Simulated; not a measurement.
Input file:

```yaml
crystal:
  periodic: [false, false, false]
  atoms:
    - {symbol: As, position_ang: [0.000000, 0.000000, 0.000000]}
    - {symbol: As, position_ang: [0.000000, 0.000000, 2.176400]}
basis:
  gaussian: {orbitals: aug-cc-pVTZ}
total_charge: -1
magnetization: {spin_polarized: false, initial_magnetization: 1}
correlation: {method: ccsd_t, electrons: outside_noble_gas}
output: {forces: true}
```

```sh
$ dft run in.yaml --threads 2 --pin off --events-out ev --progress --plain --max-ram 24576MiB --backend cuda --devices 0, --max-vram 18GiB
```

Output:

```
754 factors; integrals over basis functions are off by at most 9.6e-4 eV
mean field evaluation 1: about -121593.3825 eV, gradient 1.3e1 eV
mean field evaluation 2: about -121593.4194 eV, gradient 1.4e1 eV
mean field evaluation 4: about -121594.2977 eV, gradient 1.4e0 eV
mean field evaluation 8: about -121594.3187 eV, gradient 7.4e-2 eV
mean field evaluation 16: about -121594.2714 eV, gradient 1.4e0 eV
mean field evaluation 32: about -121591.8337 eV, gradient 7.1e-5 eV
mean field evaluation 64: about -121591.1068 eV, gradient 1.2e-6 eV
mean field evaluation 96: about -121590.9894 eV, gradient 8.6e-5 eV
mean field evaluation 128: about -121594.3134 eV, gradient 1.8e-1 eV
mean field evaluation 160: about -121594.2648 eV, gradient 7.2e-1 eV
...
mean field -121594.31877894 eV, -4468.5087955366 hartree, gradient 5.6e-6 eV, S^2 0.750000; 17 other end points of the search recorded, 0 dependent functions left out
...
mean field evaluation 1280: about -121594.4777 eV, gradient 1.0e-2 eV
mean field evaluation 1312: about -121594.6817 eV, gradient 4.2e-6 eV
mean field evaluation 1344: about -121594.6816 eV, gradient 2.0e-2 eV
mean field evaluation 1376: about -121594.6283 eV, gradient 1.1e0 eV
mean field evaluation 1408: about -121594.3188 eV, gradient 1.0e-2 eV
determinant -121594.31877894 eV, -4468.5087955366 hartree, with singles and doubles -121602.08795262 eV, -4468.7943074031 hartree
determinant -121592.63971611 eV, -4468.4470911156 hartree, with singles and doubles -121600.39923618 eV, -4468.7322482188 hartree
determinant -121592.02062956 eV, -4468.4243401046 hartree, with singles and doubles -121599.89730105 eV, -4468.7138024429 hartree
determinant -121591.83366146 eV, -4468.4174691536 hartree, with singles and doubles -121599.08993530 eV, -4468.6841322987 hartree
determinant -121591.72874475 eV, -4468.4136135358 hartree, with singles and doubles -121599.52170983 eV, -4468.6999997202 hartree
determinant -121591.10678760 eV, -4468.3907570320 hartree, with singles and doubles -121599.23647525 eV, -4468.6895175427 hartree
determinant -121590.98936363 eV, -4468.3864417807 hartree, with singles and doubles -121598.71188098 eV, -4468.6702390587 hartree
determinant -121594.26967123 eV, -4468.5069908617 hartree, with singles and doubles -121602.08071698 eV, -4468.7940414982 hartree
determinant -121594.26967123 eV, -4468.5069908617 hartree, with singles and doubles -121602.01371373 eV, -4468.7915791743 hartree
determinant -121594.31877894 eV, -4468.5087955366 hartree, with singles and doubles -121602.01723964 eV, -4468.7917087491 hartree
unrestricted determinant -121594.68166132 eV, -4468.5221312181 hartree, S^2 1.2935
28 core orbitals not correlated: weight in the atoms' cores, before any rotation towards them, 1.000 or more for the frozen orbitals, at most 0.000 for the correlated occupied ones
reference -121594.31877894 eV, -4468.5087955366 hartree; 6, 5 occupied and 84, 85 virtual orbitals, 754 factors
second order -7.30782775 eV of doubles, -0.08043353 eV of singles
cycle   1  -7.69845995 eV  change    7.5e-7 eV  update   2.3e-6
cycle   2  -7.69845939 eV  change    5.6e-7 eV  update   1.7e-6
cycle   3  -7.69845899 eV  change    4.0e-7 eV  update   1.1e-6
cycle   4  -7.69845918 eV  change   -1.9e-7 eV  update   5.3e-7
cycle   5  -7.69845905 eV  change    1.3e-7 eV  update   1.8e-7
perturbative correction -0.54915032 eV, -0.0201809020 hartree
the calculation of the forces begins
Total energy: -121602.56638831 eV, -4468.8118895907 hartree
Atom 0 at     0.000000     0.000000     0.000000 Å, force     0.000000     0.000000    -1.012176 eV/Å
Atom 1 at     0.000000     0.000000     2.176400 Å, force    -0.000000    -0.000000     1.012176 eV/Å
Dipole moment:    -0.000000     0.000000     0.000000 e Å
```

Forces (eV/Å):
```
As   0.000  0.000 -1.012
As   0.000  0.000  1.012
```

Ran on 2 threads of AMD EPYC 7R13 with a shared H100 80 GB, shared host: 17 s wall, 1 GiB peak host memory.
